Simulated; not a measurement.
**HGe–CH₂⁺, triplet: the ladder up to UCCSDT(Q)**

Geometry: that of the HGe–CH2, doublet, kept fixed. The singlet lies 0.4 eV lower here.

```xyz
5

Ge   -0.0108    0.0322    0.3104
C     0.0505   -0.0625   -1.5712
H     0.3508   -1.4726    0.6524
H    -0.4009   -0.9037   -2.0971
H     0.2255    0.8044   -2.2040
```

Basis cc-pVDZ. Only valence electrons are correlated (noble-gas cores and the filled d shells of p-block atoms frozen), which leaves 10 electrons in 41 orbitals. R marks a restricted (for open shells ROHF) determinant, U an unrestricted one. No spin–orbit coupling is included, and no scalar relativity.

Full CI isn't at hand for all of this; UCCSDT(Q) serves as the reference, and is uncertain by about the last step of the cluster series. The frozen core follows each run's orbitals, which can shift R against U totals by a few meV for light atoms and by up to 0.1 eV past Ca.

```
UHF ⟨S²⟩                          : 2.018
T1 diagnostic (RCCSD)             : 0.0242
largest doubles amplitude (RCCSD) : 0.031
T1 diagnostic (UCCSD)             : 0.0242
```

```
   level  E − E(UHF) (eV)
    UMP2          -4.6501
   UCCSD          -5.5619
UCCSD(T)          -5.7157
```

**Question.** Estimate how far UCCSDT(Q) in cc-pVDZ lies from UCCSD(T). The table doesn't fix it; the size of (T) and the diagnostics are the guide.

**Answer.** UCCSDT(Q) in cc-pVDZ lies 0.91 kcal/mol below UCCSD(T), which is 26 % of the (T) step (-3.55 kcal/mol). The diagnostics give no warning, yet the rest is a sizeable part of (T).

The other levels:

```
 level  E − E(UCCSDT(Q)) (kcal/mol)  wall time
UCCSDT                         0.22          –
```

Run but not shown, since their state, orbitals or frozen core can't be matched to the reference's or they repeat it: RHF, RMP2, CISD, RCCSD, RCCSD(T), BCCD(T), RCCSDT, RCCSDT(Q).

Run times: 96 timed runs behind this (inputs of 5 atoms) took 0.75 to 86 s of wall time each (median 4.5 s), on one thread of Arm Neoverse V2. Of these: BCCD(T)/cc-pVDZ (6 runs), 1.5 to 5.5 s each; CCSD(T)/cc-pVDZ (12 runs), 2.5 to 14 s each; CCSDT(Q)/cc-pVDZ (12 runs), 16 to 86 s each. Launch command: `dft run in.yaml --threads 1 --pin off --events-out ev --progress --plain --max-ram 2393MiB`. This isn't a like-for-like benchmark. The hosts were shared, so the times are rough. The program was a development build.
